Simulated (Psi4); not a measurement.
# AlH3Cl− (SMILES [H][Al-]([H])([H])[Cl]): SCS-OMP2/def2-SVPD (fitted SCF)

What is the energy change on altering one bond length of AlH3Cl− at SCS-OMP2/def2-SVPD (fitted SCF)? 

The results are computed with Psi4 1.11.

1 further run of the same task is left out (set aside as unsound or not needed).

## 1. The system as given

AlH3Cl−: 5 atoms, total charge -1, spin state singlet. SMILES: `[H][Al-]([H])([H])[Cl]`. Geometry: a GFN2-xTB relaxation, a rough one for these elements and not checked as a minimum.

Bond lengths: Al1–Cl2 2.096 Å, Al1–H3 1.609 Å, Al1–H4 1.608 Å, Al1–H5 1.609 Å. Angles: Cl2–Al1–H3 107.0°, Cl2–Al1–H4 107.2°, Cl2–Al1–H5 107.4°, H3–Al1–H4 111.6°, H3–Al1–H5 111.7°, H4–Al1–H5 111.8°.

## 2. A single-point energy at SCS-OMP2/def2-SVPD (fitted SCF)

Contents of calc.inp:

```
memory 1600 mb

molecule {
  -1 1
  Al    -0.00462983     0.00079368    -0.25362014
  Cl     0.02617271    -0.03469537     3.70728361
  H      2.89524940     0.02207200    -1.16594212
  H     -1.46527474     2.52163164    -1.11576989
  H     -1.45151753    -2.50980196    -1.17193255
  units au
  symmetry c1
  no_reorient
  no_com
}

set basis def2-SVPD
set scf_type df
set mp2_type conv

energy_value = energy('scs-omp2')
```

The run is started by

```bash
$ psi4 calc.inp calc.out -n 1
```

calc.out:

```text
Psi4 1.11 release

   => Loading Basis Set <=

    Name: DEF2-SVPD
    Role: ORBITAL
    Keyword: BASIS

         ---------------------------------------------------------
                                   SCF
                              RHF Reference
                        1 Threads,   1525 MiB Core
         ---------------------------------------------------------

  ==> Geometry <==

    Molecular point group: c1
    Full point group: C1

    Geometry (in Bohr), charge = -1, multiplicity = 1:

       Center              X                  Y                   Z               Mass
    ------------   -----------------  -----------------  -----------------  -----------------
         AL          -0.004629830000     0.000793680000    -0.253620140000    26.981538530000
         CL           0.026172710000    -0.034695370000     3.707283610000    34.968852682000
         H            2.895249400000     0.022072000000    -1.165942120000     1.007825032230
         H           -1.465274740000     2.521631640000    -1.115769890000     1.007825032230
         H           -1.451517530000    -2.509801960000    -1.171932550000     1.007825032230

  Running in c1 symmetry.

  Rotational constants: A =      2.36132  B =      0.12060  C =      0.12060 [cm^-1]
  Rotational constants: A =  70790.48362  B =   3615.62584  C =   3615.38854 [MHz]
  Nuclear repulsion =   78.229455211211587

  Charge       = -1
  Multiplicity = 1
  Electrons    = 34
  Nalpha       = 17
  Nbeta        = 17

  ==> Algorithm <==

  SCF Algorithm Type is DF.
  DIIS enabled.
  MOM disabled.
  Fractional occupation disabled.
  Guess Type is SAD.
  Energy threshold   = 1.00e-08
  Density threshold  = 1.00e-08
  Integral threshold = 1.00e-12

  ==> Primary Basis <==

  Basis Set: DEF2-SVPD
    Blend: DEF2-SVPD
    Number of shells: 33
    Number of basis functions: 75
    Number of Cartesian functions: 79
    Spherical Harmonics?: true
    Max angular momentum: 2

   => Loading Basis Set <=

    Name: (DEF2-SVPD AUX)
    Role: JKFIT
    Keyword: DF_BASIS_SCF

  ==> Integral Setup <==

  DFHelper Memory: AOs need 0.015 GiB; user supplied 1.118 GiB.
  SCF_SUBTYPE=INCORE selected. In-core MEM_DF algorithm will be used.
  Using in-core AOs.

  ==> MemDFJK: Density-Fitted J/K Matrices <==

    J tasked:                   Yes
    K tasked:                   Yes
    wK tasked:                   No
    Memory [MiB]:              1144
    Algorithm:                 Core
    Schwarz Cutoff:           1E-12
    Mask sparsity (%):       0.1778
    Fitting Condition:        1E-10

   => Auxiliary Basis Set <=

  Basis Set: (DEF2-SVPD AUX)
    Blend: DEF2-UNIVERSAL-JKFIT
    Number of shells: 94
    Number of basis functions: 310
    Number of Cartesian functions: 370
    Spherical Harmonics?: true
    Max angular momentum: 4

  Minimum eigenvalue in the overlap matrix is 1.7010025071E-03.
  Reciprocal condition number of the overlap matrix is 2.7266961963E-04.
    Using symmetric orthogonalization.

  ==> Pre-Iterations <==

  SCF Guess: Superposition of Atomic Densities via on-the-fly atomic UHF (no occupation information).

   -------------------------
    Irrep   Nso     Nmo
   -------------------------
     A         75      75
   -------------------------
    Total      75      75
   -------------------------

  ==> Iterations <==

                           Total Energy        Delta E     RMS |[F,P]|

   @DF-RHF iter SAD:  -702.39149073944498   -7.02391e+02   0.00000e+00
   @DF-RHF iter   1:  -703.01609031869020   -6.24600e-01   2.38856e-03 DIIS/ADIIS
   @DF-RHF iter   2:  -703.04048850263291   -2.43982e-02   7.82239e-04 DIIS/ADIIS
   @DF-RHF iter   3:  -703.04247982837921   -1.99133e-03   1.44744e-04 DIIS/ADIIS
   @DF-RHF iter   4:  -703.04268954325460   -2.09715e-04   2.79531e-05 DIIS
   @DF-RHF iter   5:  -703.04269798224982   -8.43900e-06   5.87546e-06 DIIS
   @DF-RHF iter   6:  -703.04269827740063   -2.95151e-07   1.80141e-06 DIIS
   @DF-RHF iter   7:  -703.04269830113162   -2.37310e-08   3.81677e-07 DIIS
   @DF-RHF iter   8:  -703.04269830250064   -1.36902e-09   8.01739e-08 DIIS
   @DF-RHF iter   9:  -703.04269830257238   -7.17364e-11   1.10421e-08 DIIS
   @DF-RHF iter  10:  -703.04269830257329   -9.09495e-13   1.49398e-09 DIIS
  Energy and wave function converged.

  ==> Post-Iterations <==

    Orbital Energies [Eh]
    ---------------------

    Doubly Occupied:

       1A   -104.580529     2A    -58.233737     3A    -10.344186
       4A     -7.818523     5A     -7.816878     6A     -7.816877
       7A     -4.664590     8A     -2.984529     9A     -2.982037
      10A     -2.982032    11A     -0.876355    12A     -0.388833
      13A     -0.283526    14A     -0.283504    15A     -0.280506
      16A     -0.203685    17A     -0.203297

    Virtual:

      18A      0.192842    19A      0.251860    20A      0.260666
      21A      0.273391    22A      0.273594    23A      0.298880
      24A      0.299030    25A      0.334053    26A      0.334076
      27A      0.381297    28A      0.412525    29A      0.412674
      30A      0.431887    31A      0.448914    32A      0.483775
      33A      0.483842    34A      0.504574    35A      0.520735
      36A      0.520993    37A      0.555360    38A      0.560589
      39A      0.560618    40A      0.570043    41A      0.635233
      42A      0.635456    43A      0.673235    44A      0.673449
      45A      0.686561    46A      0.782278    47A      0.911876
      48A      0.912210    49A      0.936271    50A      1.042681
      51A      1.042783    52A      1.062596    53A      1.062641
      54A      1.077117    55A      1.228590    56A      1.322809
      57A      1.414588    58A      1.415338    59A      1.440982
      60A      1.441045    61A      1.483096    62A      1.483388
      63A      1.549566    64A      1.550069    65A      1.608941
      66A      1.947407    67A      2.110283    68A      2.194108
      69A      2.194599    70A      2.240923    71A      2.300383
      72A      2.300535    73A      2.452721    74A      2.679699
      75A      2.680314

    Final Occupation by Irrep:
              A
    DOCC [    17 ]
    NA   [    17 ]
    NB   [    17 ]

  @DF-RHF Final Energy:  -703.04269830257329

   => Energetics <=

    Nuclear Repulsion Energy =             78.2294552112115866
    One-Electron Energy =               -1137.0570598676274585
    Two-Electron Energy =                 355.7849063538424730
    Total Energy =                       -703.0426983025733989

Computation Completed

Properties will be evaluated at   0.000000,   0.000000,   0.000000 [a0]

Properties computed using the SCF density matrix

 Multipole Moments:

 ------------------------------------------------------------------------------------
     Multipole            Electronic (a.u.)      Nuclear  (a.u.)        Total (a.u.)
 ------------------------------------------------------------------------------------

 L = 1.  Multiply by 2.5417464519 to convert [e a0] to [Debye]
 Dipole X            :         -0.3714688            0.3632054           -0.0082634
 Dipole Y            :          0.5500002           -0.5456018            0.0043984
 Dipole Z            :        -56.9190330           56.2731150           -0.6459180
 Magnitude           :                                                    0.6459858

 ------------------------------------------------------------------------------------

	total time  =          1 seconds =       0.02 minutes
 MINTS: Wrapper to libmints.

   Calculation information:
      Number of threads:                 1
      Number of atoms:                   5
      Number of AO shells:              33
      Number of SO shells:              33
      Number of primitives:             59
      Number of atomic orbitals:        79
      Number of basis functions:        75

      Number of irreps:                  1
      Integral cutoff                 1.00e-12
      Number of functions per irrep: [  75 ]

 OEINTS: Overlap, kinetic, potential, dipole, and quadrupole integrals
         stored in file 35.

      Computing two-electron integrals...done
      Computed 3879421 non-zero two-electron integrals.
        Stored in file 33.

  Module OCC Options:
  ----------------------------------------------------------------------------
  ACTIVE                        => (empty)
  BASIS_RELATIVISTIC            => (empty)
  BENCH                         => (empty)
  CACHELEVEL                    => (empty)
  CCL_ENERGY                    => (empty)
  CC_MAXITER                    => (empty)
  CC_TYPE                       => (empty)
  CEPA_OS_SCALE                 => (empty)
  CEPA_SOS_SCALE                => (empty)
  CEPA_SS_SCALE                 => (empty)
  CEPA_TYPE                     => (empty)
  CI_TYPE                       => (empty)
  CUBEPROP_BASIS_FUNCTIONS      => (empty)
  CUBEPROP_FILEPATH             => (empty)
  CUBEPROP_ISOCONTOUR_THRESHOLD => (empty)
  CUBEPROP_ORBITALS             => (empty)
  CUBEPROP_TASKS                => (empty)
  CUBIC_BASIS_TOLERANCE         => (empty)
  CUBIC_BLOCK_MAX_POINTS        => (empty)
  CUBIC_GRID_OVERAGE            => (empty)
  CUBIC_GRID_SPACING            => (empty)
  CUTOFF                        => (empty)
  DDX                           => (empty)
  DEBUG                         => (empty)
  DERTYPE                       => (empty)
  DF_BASIS_CC                   => (empty)
  DIE_IF_NOT_CONVERGED          => (empty)
  DIIS_MAX_VECS                 => (empty)
  DIIS_MIN_VECS                 => (empty)
  DKH_ORDER                     => (empty)
  DOCC                          => (empty)
  DO_DIIS                       => (empty)
  DO_LEVEL_SHIFT                => (empty)
  DO_SCS                        => (empty)
  DO_SOS                        => (empty)
  E3_SCALE                      => (empty)
  EA_POLES                      => (empty)
  EKT_EA                        => (empty)
  EKT_IP                        => (empty)
  EP_EA_POLES                   => (empty)
  EP_IP_POLES                   => (empty)
  EP_MAXITER                    => (empty)
  EXTERNAL_POTENTIAL_SYMMETRY   => (empty)
  E_CONVERGENCE                 => 1e-06           !
  FREEZE_CORE                   => (empty)
  FREEZE_CORE_POLICY            => (empty)
  FROZEN_DOCC                   => (empty)
  FROZEN_UOCC                   => (empty)
  INTEGRAL_PACKAGE              => (empty)
  IP_POLES                      => (empty)
  LEVEL_SHIFT                   => (empty)
  LITERAL_CFOUR                 => (empty)
  LS_THC_BASIS_TOLERANCE        => (empty)
  LS_THC_DF                     => (empty)
  LS_THC_PRUNING_SCHEME         => (empty)
  LS_THC_RADIAL_POINTS          => (empty)
  LS_THC_SPHERICAL_POINTS       => (empty)
  LS_THC_S_EPSILON              => (empty)
  LS_THC_WEIGHTS_TOLERANCE      => (empty)
  MAT_NUM_COLUMN_PRINT          => (empty)
  MAX_MOGRAD_CONVERGENCE        => (empty)
  MAX_RADIAL_MOMENT             => (empty)
  MBIS_D_CONVERGENCE            => (empty)
  MBIS_MAXITER                  => (empty)
  MBIS_PRUNING_SCHEME           => (empty)
  MBIS_RADIAL_POINTS            => (empty)
  MBIS_SPHERICAL_POINTS         => (empty)
  MOGRAD_DAMPING                => (empty)
  MOLDEN_WITH_VIRTUAL           => (empty)
  MO_MAXITER                    => (empty)
  MO_READ                       => (empty)
  MO_STEP_MAX                   => (empty)
  MO_WRITE                      => (empty)
  MP2_OS_SCALE                  => (empty)
  MP2_SOS_SCALE                 => (empty)
  MP2_SOS_SCALE2                => (empty)
  MP2_SS_SCALE                  => (empty)
  MP2_TYPE                      => CONV            !
  MP_TYPE                       => (empty)
  NAT_ORBS                      => (empty)
  NUM_FROZEN_DOCC               => (empty)
  NUM_FROZEN_UOCC               => (empty)
  NUM_GPUS                      => (empty)
  OCC_ORBS_PRINT                => (empty)
  OEPROP                        => (empty)
  OPT_METHOD                    => (empty)
  ORBITAL_OPTIMIZER_PACKAGE     => (empty)
  ORB_OPT                       => TRUE            !
  ORB_RESP_SOLVER               => (empty)
  ORTH_TYPE                     => (empty)
  OS_SCALE                      => (empty)
  PARENT_SYMMETRY               => (empty)
  PCG_BETA_TYPE                 => (empty)
  PCG_CONVERGENCE               => (empty)
  PCG_MAXITER                   => (empty)
  PCM                           => (empty)
  PE                            => (empty)
  PRINT                         => (empty)
  PRINT_NOONS                   => (empty)
  PROPERTIES                    => (empty)
  PROPERTIES_ORIGIN             => (empty)
  PUREAM                        => (empty)
  QC_MODULE                     => (empty)
  RAS1                          => (empty)
  RAS2                          => (empty)
  RAS3                          => (empty)
  RAS4                          => (empty)
  RELATIVISTIC                  => (empty)
  RELAXED                       => (empty)
  REMP_A                        => (empty)
  RESTRICTED_DOCC               => (empty)
  RESTRICTED_UOCC               => (empty)
  RMS_MOGRAD_CONVERGENCE        => (empty)
  R_CONVERGENCE                 => (empty)
  SCF_TYPE                      => DF              !
  SCREENING                     => (empty)
  SCS_TYPE                      => (empty)
  SOCC                          => (empty)
  SOS_TYPE                      => (empty)
  SPIN_SCALE_TYPE               => SCS             !
  SS_SCALE                      => (empty)
  SYMMETRIZE                    => (empty)
  TPDM_ABCD_TYPE                => (empty)
  WFN                           => (empty)
  WFN_TYPE                      => OMP2            !
  WRITER_FILE_LABEL             => (empty)
  ZORA_BASIS_TOLERANCE          => (empty)
  ZORA_NR_DEBUG                 => (empty)
  ZORA_PRUNING_SCHEME           => (empty)
  ZORA_RADIAL_POINTS            => (empty)
  ZORA_SPHERICAL_POINTS         => (empty)

 ==============================================================================
 ==============================================================================
 ==============================================================================

                             OMP2 (OO-MP2)

 ==============================================================================
 ==============================================================================
 ==============================================================================

	For this energy convergence, default RMS orbital gradient is:     3.16e-07
	For this energy convergence, default MAX orbital gradient is:     2.00e-06
	MO spaces per irreps...

	IRREP   FC    OCC   VIR  FV
	==============================
	   A     0    17    58    0
	==============================

	Memory is   1600 MB
	Cost of iabc is     24 MB
	Cost of abcd is     80 MB
	Switching to the incore algorithm for iabc..
	Switching to the incore algorithm for abcd..

	Computing MP2 energy using SCF MOs (Canonical MP2)...
	==============================================================================
	Nuclear Repulsion Energy (a.u.)    :    78.22945521121159
	SCF Energy (a.u.)                  :  -703.04269830257329
	REF Energy (a.u.)                  :  -703.04267934113295
	Alpha-Alpha Contribution (a.u.)    :    -0.02864447335024
	Alpha-Beta Contribution (a.u.)     :    -0.20913584757567
	Beta-Beta Contribution (a.u.)      :    -0.02864447335024
	Scaled_SS Correlation Energy (a.u.):    -0.01909631556683
	Scaled_OS Correlation Energy (a.u.):    -0.25096301709080
	SCS-MP2 Total Energy (a.u.)        :  -703.31273867379070
	SOS-MP2 Total Energy (a.u.)        :  -703.31455594298131
	SCSN-MP2 Total Energy (a.u.)       :  -703.14350788732577
	SCS-MP2-VDW Total Energy (a.u.)    :  -703.33901769937995
	SOS-PI-MP2 Total Energy (a.u.)     :  -703.33546952773884
	MP2 Correlation Energy (a.u.)      :    -0.26642479427615
	MP2 Total Energy (a.u.)            :  -703.30910413540914
	==============================================================================

	Number of independent-pairs: 986

 ==============================================================================
 ================ Performing OMP2 iterations... ===============================
 ==============================================================================
	            Minimizing MP2-L Functional
	            ---------------------------
 Iter       E_total           DE           RMS MO Grad      MAX MO Grad      RMS T2
 ----    ---------------    ----------     -----------      -----------     ----------
   1     -703.3103494447     -1.25e-03       3.72e-04         4.63e-03        5.06e-06
   2     -703.3105056977     -1.56e-04       1.75e-04         1.35e-03        1.20e-06
   3     -703.3104638180      4.19e-05       6.25e-05         7.99e-04        7.53e-07
   4     -703.3105095348     -4.57e-05       1.07e-05         8.18e-05        1.02e-07
   5     -703.3105363147     -2.68e-05       3.97e-06         2.59e-05        2.76e-08
   6     -703.3105373338     -1.02e-06       7.54e-07         6.80e-06        7.91e-09
   7     -703.3105420662     -4.73e-06       6.42e-07         5.04e-06        1.90e-09
   8     -703.3105412140      8.52e-07       1.19e-07         1.10e-06        6.90e-10

 ==============================================================================
 ======================== OMP2 ITERATIONS ARE CONVERGED =======================
 ==============================================================================

	Computing MP2 energy using optimized MOs...
	==============================================================================
	Nuclear Repulsion Energy (a.u.)    :    78.22945521121159
	SCF Energy (a.u.)                  :  -703.04269830257329
	REF Energy (a.u.)                  :  -703.04114474408902
	Alpha-Alpha Contribution (a.u.)    :    -0.02918780007544
	Alpha-Beta Contribution (a.u.)     :    -0.21102152197277
	Beta-Beta Contribution (a.u.)      :    -0.02918780007544
	Scaled_SS Correlation Energy (a.u.):    -0.01945853338362
	Scaled_OS Correlation Energy (a.u.):    -0.25322582636733
	SCS-MP2 Total Energy (a.u.)        :  -703.31382910383991
	SOS-MP2 Total Energy (a.u.)        :  -703.29437057045629
	SCSN-MP2 Total Energy (a.u.)       :  -703.14388580035461
	SCS-MP2-VDW Total Energy (a.u.)    :  -703.34044009228967
	SOS-PI-MP2 Total Energy (a.u.)     :  -703.33657487485095
	MP2 Correlation Energy (a.u.)      :    -0.26939712212364
	MP2 Total Energy (a.u.)            :  -703.31054186621270
	==============================================================================

	==============================================================================
	================ OMP2 FINAL RESULTS ==========================================
	==============================================================================
	Nuclear Repulsion Energy (a.u.)    :    78.22945521121159
	SCF Energy (a.u.)                  :  -703.04269830257329
	REF Energy (a.u.)                  :  -703.04114474408902
	SCS-OMP2 Total Energy (a.u.)       :  -703.31382910383991
	SOS-OMP2 Total Energy (a.u.)       :  -703.29437057045629
	OMP2 Correlation Energy (a.u.)     :    -0.26784291144770
	Eomp2 - Eref (a.u.)                :    -0.26939646993196
	OMP2 Total Energy (a.u.)           :  -703.31054121402099
	==============================================================================

	total time  =          5 seconds =       0.08 minutes

    Psi4 run time: 0:00:06.14
```

Wall time 6.9 s (1 thread of AMD EPYC 9B45 (Zen 5), shared host); peak memory 0.34 GiB.

[end of part 1 of 2]
